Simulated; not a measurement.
Input file:

```yaml
crystal:
  periodic: [false, false, false]
  atoms:
    - {symbol: Be, position_ang: [0.000000, 0.000000, 0.000000]}
    - {symbol: H, position_ang: [2.159500, 0.021656, 0.000000]}
    - {symbol: H, position_ang: [-1.098504, 1.859348, -0.004848]}
    - {symbol: H, position_ang: [-1.060996, -1.881003, 0.004848]}
basis:
  gaussian: {orbitals: 6-31G}
total_charge: -1
magnetization: {spin_polarized: false}
correlation: {method: sc_nevpt2, electrons: outside_noble_gas}
output: {forces: true}
```

```sh
$ dft run in.yaml --threads 1 --pin off --events-out ev --progress --plain --max-ram 2393MiB
```

One thing in this input was set wrong on purpose, beside settings that are merely unusual. What is the gravest fault, and what does the program do?

Method needs an active space. How the run ends: refused.
```
Error: this correlation method needs an active space: name one as the reference
```

Timing: the CCSD(T)/6-31G run behind this (4 atoms in its input) lasted 0.03 s of wall time on one thread of Arm Neoverse V1. The host was shared, so the time is rough. The program was a development build.
